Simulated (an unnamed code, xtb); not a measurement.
**CHF2S−: where a starting geometry ends**

The starting geometry of this gas-phase singlet was built from a drawn formula by distance geometry and a force field; its bonds are those of `F[CH-]SF`.

```yaml
atoms:
  - { symbol: C, position_ang: [-1.0733, 1.1523, 0.0486] }
  - { symbol: F, position_ang: [-2.3495, 1.4062, 0.0293] }
  - { symbol: F, position_ang: [1.3665, 1.1690, 0.6460] }
  - { symbol: S, position_ang: [0.0600, 1.9764, 1.0630] }
  - { symbol: H, position_ang: [-0.7654, 0.3887, -0.6817] }
```

Q: Predict what becomes of its bonds when it is optimised with r2SCAN-D4/def2-SVPD.

A: It loosens into CHFS + F, which stay close as a complex (formulas without charges). Contacts that open: F3–S4 (1.59 → 2.11 Å).

The energy falls by 4.14 eV over 11 steps:

```csv
step,E − E(last) (eV)
1,4.140
2,2.584
3,1.395
4,0.522
5,0.252
7,0.015
8,0.001
9,0.000
10,0.000
11,0.000
```

Final geometry (Å):

| atom | x (Å) | y (Å) | z (Å) |
| --- | --- | --- | --- |
| C | -1.0968 | 1.3388 | -0.2006 |
| F | -2.2736 | 0.9708 | 0.4864 |
| F | 1.5826 | 0.8994 | 1.4815 |
| S | 0.1390 | 2.0783 | 0.4987 |
| H | -1.1129 | 0.8053 | -1.1607 |

From the same start GFN2-xTB reaches the same bonding as this run.

No frequencies were run, so the end isn't proven a minimum. Run with the unnamed code, 19 s on 1 thread of Intel(R) Xeon(R) 6975P-C (Granite Rapids), on a shared host.
